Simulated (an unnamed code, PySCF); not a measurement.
Cohesive energy (eV/atom) of solids drawn from the class of elemental solids other than molecular ones, at two levels: PBE (unnamed code, PySCF; the runs differ in potentials, basis or settings), and PBE0 in the unnamed code (plane waves, PAW).

| solid | PBE | PBE0 | shift (eV/atom) |
|---|---|---|---|
| fcc Al | 3.43 | 3.40 | -0.03 |
| bcc Ba | 1.88 | 1.73 | -0.15 |
| diamond | 7.72 | 7.63 | -0.09 |
| fcc Ag | 2.53 | 2.38 | -0.15 |
| α-phase Ga | 2.63 | 2.62 | -0.01 |
| hcp Tl | 2.01 | 1.94 | -0.07 |
| hcp Zn | 1.11 | 1.17 | +0.06 |
| fcc Pb | 2.95 | 2.74 | -0.21 |
| bcc Rb | 0.77 | 0.72 | -0.05 |
| white tin (β-Sn) | 3.13 | 3.01 | -0.12 |

The shifts run from -0.21 eV/atom to +0.06 eV/atom, with a median of -0.08 eV/atom.

Over all 10 rows PBE0 is the larger in 1.

The unnamed code's runs of these crystals have no spin polarisation.

Spin–orbit coupling is left out, also for the solids with elements from indium on (bcc Ba, hcp Tl, fcc Pb, white tin (β-Sn)); its size isn't shown.

Free atoms are spin-polarised, in the lowest state found; at levels without +SOC their spin–orbit coupling is left out. The solid named is at each level's own relaxed cell; a reference phase can be a single point on another level's cell. For hcp Tl, PBE's relaxed cell is over a tenth larger in volume than the published one: PBE without spin–orbit coupling overestimates it. The unnamed code's density-functional and Hartree–Fock values are scalar-relativistic unless marked +SOC, with PAW data made under PBE.
